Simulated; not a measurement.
Input (wB97X/def2-TZVPD) for the H2⁻ doublet at the bond length of neutral H2. At this geometry the extra electron is unbound and is held only by the finite basis, so the energy is specific to that basis:

Input:
```yaml
crystal:
  periodic: [false, false, false]
  atoms:
    - {symbol: H, position_ang: [-0.00000000, -0.00000000, -0.37201156]}
    - {symbol: H, position_ang: [0.00000000, 0.00000000, 0.37201156]}
basis:
  gaussian:
    orbitals: def2-TZVPD
hamiltonian:
  xc: {name: wB97X}
total_charge: -1
magnetization: {spin_polarized: true, initial_magnetization: 1}
```

End of the output:

```
integrals: 0.00 GiB planned
102 factors; their error is unknown
integrals: 0.04 GiB planned
72 factors; integrals over basis functions are off by at most 1.6e-5 eV
mean field: 0.06 GiB planned
mean field evaluation 1: about -28.3422 eV, gradient 7.2e0 eV
mean field evaluation 2: about -28.8427 eV, gradient 1.5e0 eV
mean field evaluation 4: about -28.8873 eV, gradient 2.1e-1 eV
mean field evaluation 8: about -28.7439 eV, gradient 5.0e-2 eV
mean field evaluation 16: about -28.7403 eV, gradient 2.5e-3 eV
integrals: 0.04 GiB planned
a density is far from that of the atoms, so the factors are made again for it
168 factors; integrals over basis functions are off by at most 1.3e-3 eV
84 factors; integrals over basis functions are off by at most 2.6e-6 eV
mean field: 0.06 GiB planned
mean field -28.73967653 eV, -1.0561636320 hartree, gradient 1.3e-5 eV, S^2 0.752304; 0 other end points of the search recorded, 0 dependent functions left out
reference -28.73967690 eV, -1.0561636455 hartree; 2, 1 occupied and 16, 17 virtual orbitals, 168 factors
Total energy: -28.73967690 eV, -1.0561636455 hartree
```
